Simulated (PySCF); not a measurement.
Gas-phase reaction: 2 C₂H₆ + 2 C₄H₆ (butadiene) → 3 C₄H₈ (1-butene)

Method: PySCF energies (xtb for GFN2) plus ideal-gas RRHO corrections (1 bar). 'Table' is the NASA 1993 thermochemical table (part measured, part estimated). † marks an energy on the PBE0/def2-TZVP geometry and frequencies; other levels use their own. All species are closed-shell singlets.

Levels: a) GFN2-xTB; b) PBE0/def2-SVP†; c) BLYP/def2-TZVP†.

Problem. Order the levels by the distance of their ΔH°(298 K) from the table for this reaction, closest first.

Solution. b (-13 kJ), a (-31 kJ), c (+58 kJ)

The table gives -54 kJ. The order holds for this reaction alone, and for the 1993 entries, some of which have been revised since.
